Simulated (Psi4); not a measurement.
**AlNH3O (SMILES [NH2][Al][OH]) at UMP3/def2-SVPD**

What is the vertical ionisation energy of AlNH3O at UMP3/def2-SVPD? 

The results are computed with Psi4 1.11.

## Step 1: The system as given

AlNH3O: 6 atoms, total charge 0, spin state doublet. SMILES: `[NH2][Al][OH]`. The coordinates come from a PBE0-D4/def2-TZVP relaxation. This is one conformer, not always the lowest.

Bond lengths: N1–Al2 1.769 Å, Al2–O3 1.705 Å, N1–H4 1.009 Å, N1–H5 1.006 Å, O3–H6 0.956 Å. Angles: N1–Al2–O3 116.1°, Al2–N1–H4 124.1°, Al2–N1–H5 125.0°, Al2–O3–H6 122.8°, H4–N1–H5 110.9°.

## Step 2: A single-point energy at UMP3/def2-SVPD

Input file job.json:

```json
{
 "schema_name": "qcschema_input",
 "schema_version": 1,
 "molecule": {
  "schema_name": "qcschema_molecule",
  "schema_version": 2,
  "symbols": ["N", "Al", "O", "H", "H", "H"],
  "geometry": [-1.74591797, 0.45391222, -1.43770364, 1.12476499, 1.13629232, 0.13360364, 2.25652197, -1.16879561, 2.08096641, -2.71043418, -1.17843321, -1.24192801, -2.63560103, 1.62818803, -2.63956945, 3.79022369, -0.99229519, 3.01751468],
  "molecular_charge": 0,
  "molecular_multiplicity": 2,
  "fix_symmetry": "c1",
  "fix_com": true,
  "fix_orientation": true
 },
 "driver": "energy",
 "model": {
  "method": "mp3",
  "basis": "def2-SVPD"
 },
 "keywords": {
  "reference": "uhf",
  "puream": true,
  "e_convergence": 1e-09,
  "d_convergence": 1e-08,
  "scf_type": "pk",
  "num_frozen_docc": 7,
  "maxiter": 100,
  "mp_type": "conv"
 }
}
```

Run with:

```sh
$ psi4 --qcschema job.json -n 1 --memory 2200MB
```

stdout:

```text
[...]
  Running in c1 symmetry.
[...]
  Nuclear repulsion =   93.731213377113235
[...]
  Multiplicity = 2
[...]
  Nalpha       = 16
  Nbeta        = 15
[...]
    Number of basis functions: 91
[...]
   @UHF iter   1:  -372.66425896217032   -8.96080e-01   7.49238e-03 DIIS/ADIIS
[...]
   @UHF iter  14:  -372.87614078381296   -5.17275e-12   9.96226e-09 DIIS
[...]
   @S^2 Observed:                7.523470492E-01
[...]
    Orbital Energies [Eh]
    ---------------------
    Alpha Occupied:
       1A    -58.461531     2A    -20.537273     3A    -15.530082
       4A     -4.893870     5A     -3.212960     6A     -3.209401
       7A     -3.207856     8A     -1.286159     9A     -1.094852
      10A     -0.684771    11A     -0.640010    12A     -0.579678
      13A     -0.536112    14A     -0.497727    15A     -0.398889
      16A     -0.310407
    Alpha Virtual:
      17A      0.067915    18A      0.073320    19A      0.092408
      20A      0.131275    21A      0.139951    22A      0.155128
      23A      0.169249    24A      0.181258    25A      0.190274
[...]
  @UHF Final Energy:  -372.87614078381296
   => Energetics <=
    Nuclear Repulsion Energy =             93.7312133771132352
    One-Electron Energy =                -703.4690118685225571
    Two-Electron Energy =                 236.8616577075963221
    Total Energy =                       -372.8761407838129571
  UHF NO Occupations:
  HONO-2 :   14  A 1.9995297
  HONO-1 :   15  A 1.9994887
  HONO-0 :   16  A 1.0000000
  LUNO+0 :   17  A 0.0005113
  LUNO+1 :   18  A 0.0004703
[...]
 Multipole Moments:
 ------------------------------------------------------------------------------------
     Multipole            Electronic (a.u.)      Nuclear  (a.u.)        Total (a.u.)
 ------------------------------------------------------------------------------------
 L = 1.  Multiply by 2.5417464519 to convert [e a0] to [Debye]
 Dipole X            :        -18.7976389           18.8968833            0.0992444
 Dipole Y            :         -7.6849100            8.0562804            0.3713704
 Dipole Z            :         -7.5817716            7.4566703           -0.1251013
 Magnitude           :                                                    0.4042471
[...]
	SCS-MP2 Total Energy (a.u.)        :  -373.29831294872594
	SOS-MP2 Total Energy (a.u.)        :  -373.29290670297439
[...]
	SOS-PI-MP2 Total Energy (a.u.)     :  -373.32496561983299
[...]
	MP2 Total Energy (a.u.)            :  -373.30912544022891
[...]
	SCS-MP3 Total Energy (a.u.)        :  -373.30062870087187
[...]
	MP3 Total Energy (a.u.)            :  -373.31838844881270
[...]
```

The result, in JSON:

```text
{
 "driver": "energy",
 "model": {
  "method": "mp3",
  "basis": "def2-SVPD"
 },
 "success": true,
 "return_result": -373.3183884488127,
 "properties": {
  "calcinfo_nbasis": 91,
  "calcinfo_nmo": 91,
  "calcinfo_nalpha": 16,
  "calcinfo_nbeta": 15,
  "calcinfo_natom": 6,
  "nuclear_repulsion_energy": 93.73121337711324,
  "return_energy": -373.3183884488127,
  "scf_one_electron_energy": -703.4690118685226,
  "scf_two_electron_energy": 236.86165770759632,
  "scf_dipole_moment": [0.09924437168901079, 0.3713704069605219, -0.12510127533507287],
  "scf_total_energy": -372.87614078381296,
  "scf_iterations": 14,
  "mp2_same_spin_correlation_energy": -0.11239548783024908,
  "mp2_opposite_spin_correlation_energy": -0.3205891685857263,
  "mp2_singles_energy": 0.0,
  "mp2_doubles_energy": -0.43298465641597533,
  "mp2_correlation_energy": -0.43298465641595385,
  "mp2_total_energy": -373.3091254402289
 }
}
```

Wall time 11 s (1 thread of Intel Xeon 6975P-C (Granite Rapids), shared host); peak memory 0.73 GiB.

## Step 3: The singlet cation at the same level

Input file calc.inp:

```
memory 2.2 GB

molecule molecule1 {
  1 1
  N
  Al 1 r2
  O 2 r3 1 a3
  H 1 r4 2 a4 3 d4
  H 1 r5 4 a5 2 d5
  H 3 r6 2 a6 1 d6

  r2 = 1.769025
  r3 = 1.705439
  a3 = 116.07671
  r4 = 1.008658
  a4 = 124.12916
  d4 = -0.00199
  r5 = 1.006125
  a5 = 110.91983
  d5 = 179.99754
  r6 = 0.95553
  a6 = 122.80363
  d6 = -179.99891
  symmetry c1
  no_reorient
  no_com
}

set puream true
set e_convergence 1e-09
set d_convergence 1e-08
set scf_type pk
set num_frozen_docc 7
set mp_type conv

e_tot, wfn = energy("mp3/def2-SVPD", return_wfn=True)
print_variables()
```

Run with:

```sh
$ psi4 -i calc.inp -o calc.out -n 1
```

calc.out:

```text
[...]
  Running in c1 symmetry.
[...]
  Nuclear repulsion =   93.731226671658831
[...]
  Multiplicity = 1
[...]
  Nalpha       = 15
  Nbeta        = 15
[...]
    Number of basis functions: 91
[...]
   @RHF iter   1:  -372.38847091539816   -6.20291e-01   7.15698e-03 DIIS/ADIIS
[...]
   @RHF iter  12:  -372.58667511308522   -5.57066e-12   5.17741e-09 DIIS
[...]
    Orbital Energies [Eh]
    ---------------------
    Doubly Occupied:
       1A    -58.784744     2A    -20.774738     3A    -15.751968
       4A     -5.207587     5A     -3.525956     6A     -3.525811
       7A     -3.523070     8A     -1.508528     9A     -1.302873
      10A     -0.907797    11A     -0.846604    12A     -0.787894
      13A     -0.738063    14A     -0.724430    15A     -0.612329
[...]
  @RHF Final Energy:  -372.58667511308522
   => Energetics <=
    Nuclear Repulsion Energy =             93.7312266716588312
    One-Electron Energy =                -695.5910211263812926
    Two-Electron Energy =                 229.2731193416372264
    Total Energy =                       -372.5866751130852208
[...]
 Multipole Moments:
 ------------------------------------------------------------------------------------
     Multipole            Electronic (a.u.)      Nuclear  (a.u.)        Total (a.u.)
 ------------------------------------------------------------------------------------
 L = 1.  Multiply by 2.5417464519 to convert [e a0] to [Debye]
 Dipole X            :         -0.0000183            0.0000230            0.0000048
 Dipole Y            :          2.6903195           -0.7350636            1.9552558
 Dipole Z            :          3.2792204           -2.2901287            0.9890917
 Magnitude           :                                                    2.1911932
[...]
	SCS-MP2 Total Energy (a.u.)        :  -373.01250523189344
	SOS-MP2 Total Energy (a.u.)        :  -373.00765098330044
[...]
	SOS-PI-MP2 Total Energy (a.u.)     :  -373.04003374254779
[...]
	MP2 Total Energy (a.u.)            :  -373.02221372907923
[...]
	SCS-MP3 Total Energy (a.u.)        :  -373.01379090502996
[...]
	MP3 Total Energy (a.u.)            :  -373.02735642162531
[...]
```

Wall time 5.4 s (1 thread of Intel Xeon 6975P-C (Granite Rapids), shared host); peak memory 0.68 GiB.

## Step 4: What came out

Level: UMP3/def2-SVPD, 7 core orbitals frozen.

| quantity | value |
| --- | --- |
| doublet AlNH3O: total energy | -373.31839 Eh |
| doublet AlNH3O: HOMO energy (Hartree–Fock orbitals) (highest over α and β) | -8.45 eV |
| doublet AlNH3O: LUMO energy (Hartree–Fock orbitals) (lowest over α and β) | 0.62 eV |
| doublet AlNH3O: correlation energy (7 core orbitals frozen) | -442.2 mEh |
| doublet AlNH3O: ⟨S²⟩ of the reference determinant | 0.752 |
| singlet cation: total energy | -373.02736 Eh |
| singlet cation: HOMO energy (Hartree–Fock orbitals) | -16.66 eV |
| singlet cation: LUMO energy (Hartree–Fock orbitals) | -7.29 eV |
| singlet cation: HOMO–LUMO gap (Hartree–Fock orbitals) | 9.38 eV |
| singlet cation: correlation energy (7 core orbitals frozen) | -440.7 mEh |
| vertical ionisation energy (to the singlet cation) | 7.919 eV |

What this shows: The vertical ionisation energy comes to 7.92 eV (764 kJ/mol).
